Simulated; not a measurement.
Born–Oppenheimer molecular dynamics of BH₃O (5 atoms, charge 0, multiplicity 1). It starts from a relaxed structure.

Level of theory: RKS PBE0/def2-SVP.

```yaml
ensemble: NVT, Langevin thermostat
time_step: 0.5 fs
steps_asked: 250
set_temperature: 100 K
friction: 0.05 /fs
seed: 974078
```

Frames 2.5 fs apart, positions in Å, forces in eV/Å.

Velocities at 55.0 fs (Å/ps):

```
B -0.07 3.84 -0.30
H -14.95 3.05 2.18
H 0.41 -7.04 -5.60
O 0.56 -1.65 0.65
H -5.27 7.64 -10.47
```

```xyz
5
Properties=species:S:1:pos:R:3:forces:R:3 time_fs=55.0 energy_less_start_eV=0.013 T=59
B 0.027 0.003 -0.032 0.52 0.17 0.17
H -0.015 -0.046 1.166 -0.06 -0.07 0.37
H 1.033 0.350 -0.599 0.01 0.06 -0.12
O -1.023 -0.322 -0.781 -0.45 -0.26 -0.49
H -1.781 -0.653 -0.289 -0.02 0.10 0.07
5
Properties=species:S:1:pos:R:3:forces:R:3 time_fs=57.5 energy_less_start_eV=0.009 T=41
B 0.030 0.013 -0.031 0.07 -0.20 0.30
H -0.037 -0.046 1.178 0.03 0.06 0.09
H 1.035 0.324 -0.609 0.12 0.16 -0.10
O -1.022 -0.328 -0.782 0.01 -0.02 -0.54
H -1.785 -0.639 -0.297 -0.22 0.00 0.24
5
Properties=species:S:1:pos:R:3:forces:R:3 time_fs=60.0 energy_less_start_eV=0.017 T=47
B 0.033 0.021 -0.025 -0.30 -0.56 0.46
H -0.032 -0.051 1.202 0.02 0.15 -0.35
H 1.039 0.294 -0.608 0.26 0.28 -0.14
O -1.023 -0.329 -0.785 -0.03 0.00 0.06
H -1.782 -0.633 -0.274 0.06 0.12 -0.03
5
Properties=species:S:1:pos:R:3:forces:R:3 time_fs=62.5 energy_less_start_eV=0.026 T=49
B 0.036 0.025 -0.016 -0.19 -0.62 -0.06
H -0.029 -0.046 1.215 0.00 0.17 -0.45
H 1.061 0.285 -0.614 -0.16 0.19 0.13
O -1.026 -0.327 -0.786 0.78 0.32 0.16
H -1.770 -0.616 -0.262 -0.44 -0.07 0.22
5
Properties=species:S:1:pos:R:3:forces:R:3 time_fs=65.0 energy_less_start_eV=0.034 T=43
B 0.038 0.027 -0.006 -0.25 -0.59 -1.06
H -0.043 -0.036 1.195 0.01 0.14 0.19
H 1.069 0.280 -0.613 -0.30 0.15 0.26
O -1.029 -0.323 -0.788 0.41 0.13 0.90
H -1.771 -0.611 -0.235 0.13 0.17 -0.30
5
Properties=species:S:1:pos:R:3:forces:R:3 time_fs=67.5 energy_less_start_eV=0.039 T=41
B 0.038 0.024 0.002 -0.52 -0.56 -1.31
H -0.061 -0.033 1.190 0.01 0.10 0.45
H 1.062 0.278 -0.594 -0.09 0.17 0.16
O -1.030 -0.317 -0.790 0.66 0.19 0.96
H -1.763 -0.596 -0.225 -0.06 0.09 -0.26
5
Properties=species:S:1:pos:R:3:forces:R:3 time_fs=70.0 energy_less_start_eV=0.032 T=55
B 0.033 0.020 0.006 -0.72 -0.52 -0.77
H -0.087 -0.040 1.202 0.08 0.10 0.22
H 1.040 0.281 -0.581 0.32 0.24 0.00
O -1.025 -0.311 -0.791 0.58 0.17 0.69
H -1.759 -0.581 -0.231 -0.27 0.00 -0.15
5
Properties=species:S:1:pos:R:3:forces:R:3 time_fs=72.5 energy_less_start_eV=0.022 T=103
B 0.022 0.015 0.004 -0.23 -0.32 0.25
H -0.110 -0.048 1.228 0.17 0.12 -0.40
H 1.037 0.285 -0.572 0.28 0.21 0.05
O -1.019 -0.303 -0.790 0.03 0.00 0.23
H -1.769 -0.569 -0.251 -0.25 0.00 -0.12
5
Properties=species:S:1:pos:R:3:forces:R:3 time_fs=75.0 energy_less_start_eV=0.019 T=91
B 0.010 0.012 -0.001 0.84 0.05 0.62
H -0.117 -0.050 1.225 0.14 0.11 -0.39
H 1.053 0.302 -0.565 -0.19 0.02 0.24
O -1.013 -0.294 -0.790 -0.70 -0.17 -0.36
H -1.795 -0.537 -0.282 -0.09 -0.01 -0.11
5
Properties=species:S:1:pos:R:3:forces:R:3 time_fs=77.5 energy_less_start_eV=0.023 T=99
B 0.000 0.011 0.000 1.39 0.30 0.56
H -0.120 -0.039 1.206 0.02 0.04 0.07
H 1.063 0.315 -0.537 -0.39 -0.07 0.20
O -1.008 -0.287 -0.794 -0.99 -0.27 -0.83
H -1.815 -0.532 -0.330 -0.02 0.00 0.00
5
Properties=species:S:1:pos:R:3:forces:R:3 time_fs=80.0 energy_less_start_eV=0.029 T=68
B -0.004 0.007 0.002 1.30 0.38 0.73
H -0.121 -0.024 1.205 -0.07 -0.03 0.15
H 1.072 0.317 -0.499 -0.38 -0.10 0.02
O -1.008 -0.284 -0.799 -1.19 -0.39 -0.87
H -1.837 -0.543 -0.371 0.34 0.14 -0.03
5
Properties=species:S:1:pos:R:3:forces:R:3 time_fs=82.5 energy_less_start_eV=0.039 T=80
B -0.005 -0.001 0.003 1.05 0.49 1.08
H -0.110 0.001 1.221 -0.16 -0.15 -0.13
H 1.074 0.313 -0.469 -0.27 -0.09 -0.18
O -1.011 -0.281 -0.804 -0.74 -0.40 -0.91
H -1.835 -0.576 -0.400 0.13 0.15 0.14
```

Of the whole run (125 fs, mean temperature of the second half 87 K): The mean temperature of the second half is 13 % below the set value. A run of 0.12 ps of so small a system gives no equilibrium averages.

Run time: 2.6 min on 1 thread of Arm Neoverse V1, with other jobs on the host, peak memory 0.079 GiB.
